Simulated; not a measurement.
The first iterations of a band of C4H5FS (11 atoms, charge 0, multiplicity 1).

Level of theory: RKS PBE0-D4/def2-SVP.

```json
{
 "movable images": "9",
 "climbing image": "yes",
 "spring": "5.0 eV/Å²",
 "optimiser": "quadratic models (default)",
 "start path": "through a guess of the saddle point",
 "force threshold": "0.05 eV/Å",
 "iteration limit": "56",
 "end points": "relaxed"
}
```

Initial state:

```xyz
11
Properties=species:S:1:pos:R:3
C -1.015 -1.046 -0.347
C -0.097 -0.082 -0.148
C 0.374 0.715 -1.268
S 1.476 1.909 -1.179
C 0.463 0.200 1.215
F -0.085 -0.633 2.152
H -1.378 -1.652 0.486
H -1.414 -1.241 -1.346
H -0.079 0.454 -2.238
H 1.559 0.071 1.203
H 0.263 1.249 1.493
```

Final state:

```xyz
11
Properties=species:S:1:pos:R:3
C -1.149 -1.256 -0.106
C -0.249 -0.248 -0.106
C 0.004 0.365 -1.404
S 1.164 1.581 -1.344
C 0.423 0.170 1.175
F -0.008 -0.567 2.246
H -1.408 -1.792 0.811
H -1.622 -1.535 -1.049
H 1.171 1.934 -2.657
H 1.518 0.053 1.081
H 0.220 1.238 1.374
```

| iteration | highest image above the first end (eV) | largest band force component (eV/Å) |
| --- | --- | --- |
| 1 | 4.046 | 3.364 |
| 2 | 3.536 | 1.558 |
| 3 | 3.597 | 4.903 |

**Question.** Does the band converge within its limit, and where does its top end?

**Answer.** It converged. It ended after 9 iterations with the highest image 3.440 eV above the first end. A vibrational analysis at the climbing image gives one clearly imaginary mode, 1663i cm⁻¹: a first-order saddle point. The orbitals stay closed-shell, which can raise the energy where a bond breaks towards radicals; this wasn't checked here.

Run time: 4.6 min on 2 threads of Arm Neoverse V1, on a shared host, peak memory 0.27 GiB.
